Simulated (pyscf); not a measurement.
Single points on ωB97X-D3(BJ)/def2-SVP structures (PySCF, gas phase). MP2 and CC: frozen core, UHF for open shells. ΔMP2 is the change of the MP2 total energy from the triple- to the quadruple-zeta basis.

**Question.** How much does it cost (ΔH, 298 K, CCSD(T)/def2-TZVPP + ΔMP2(QZVPP)) to split `[OH][CH2][GaH][OH]` at its C–Ga bond into •H₂C–OH + [HO–GaH]•?

**Answer.** C–Ga to •H₂C–OH + [HO–GaH]•: 2.88 eV. The radicals are drawn with the spin at the cut bond; how far it spreads was not checked. Other isomers of •H₂C–OH, [HO–GaH]• were not searched in full and may lie lower. The CCSD(T) − MP2 part came from the unnamed code, without density fitting, on the same reference. The frozen core leaves the outer d or s,p core shells of the metals and heavy elements correlated in the MP2 and CC values, and def2-TZVPP describes them poorly, which can shift differences by a few kcal/mol. Elements up to Kr have no core potential and no relativistic terms here.
